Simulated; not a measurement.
## How the smallest direct gap on the k points sampled of MgSiN₂ (Pna2₁, No. 33) moves with the method

No measured value is used here.

```tsv
level (code)	value (eV)	cell (Å³/atom)
LDA	4.57	10.62
PBE	4.58	10.62
r²SCAN	5.17	10.62
r²SCAN+rVV10	5.18	10.55
HSE06	(withheld)	10.62
Hartree–Fock	(withheld)	10.62
G0W0@PBEsol	6.34	10.62
```

Task: Fill in the missing entries.

Result: 
- HSE06, value (eV): 5.97
- Hartree–Fock, value (eV): 13.89

At these levels the smallest gap is indirect and lower: LDA 4.13, PBE 4.15, r²SCAN 4.74, r²SCAN+rVV10 4.75, HSE06 5.52, Hartree–Fock 13.36, G0W0@PBEsol 5.90 eV. Computed values are for a static lattice.  Values are at the measured cell; r²SCAN+rVV10 at the level's own relaxed cell. Cutoffs and k meshes differ between the levels. The program's density-functional and Hartree–Fock values are scalar-relativistic unless marked +SOC, with PAW data made under PBE.
